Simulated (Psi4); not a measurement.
C2H4Cl (SMILES [CH2-]CCl), charge -1, singlet, at the geometry of the source list (a gas-phase anion, which may not be bound at this level). Base run: PBE/def2-SV(P) (Psi4).

Here is a job for Psi4.
```
memory 2 GB

molecule mol {
-1 1
C    -0.524401    0.298022    0.000000
C     0.981426    0.138218    0.000000
Cl   -1.347954   -1.289584    0.000000
H    -0.869380    0.832035    0.885248
H    -0.869380    0.832035   -0.885248
H     1.314845   -0.405364    0.885398
H     1.314845   -0.405364   -0.885398
}

set {
  basis def2-sv(p)
  reference rks
}

energy('pbe')
print_variables()
```

Each row names what was changed in the base input (with any setting that the change needs).

```
change                          ΔE vs base (mEh)  SCF cycles  grid points  basis functions
------------------------------  ----------------  ----------  -----------  ---------------
base                                       0.000          10       149946               54
dft_spherical_points = 434                -0.002          10       215451               54
d_convergence = 1e-8                       0.000          13       149946               54
df_basis_scf = cc-pvtz-jkfit              -0.060          10       149946               54
dft_radial_points = 99                     0.001          10       197240               54
scf_type = mem_df                          0.000          10       149946               54
scf_initial_accelerator = none             0.000          10       149946               54
guess = gwh                                0.000          11       149946               54
diis_max_vecs = 15                         0.000          10       149946               54
dft_radial_points = 35                       [?]          10        71261               54
puream = false                               [?]          10       149946              [?]
dft_nuclear_scheme = becke                 0.017          10       148766               54
basis_guess = sto-3g                       0.000           9       149946               54
```

Task: What belongs in the gaps?

Result: 
- dft_radial_points = 35, ΔE vs base (mEh): -1.366
- puream = false, ΔE vs base (mEh): -12.647
- puream = false, basis functions: 57

A gas-phase anion may not be bound at this level; its values then depend on the basis.
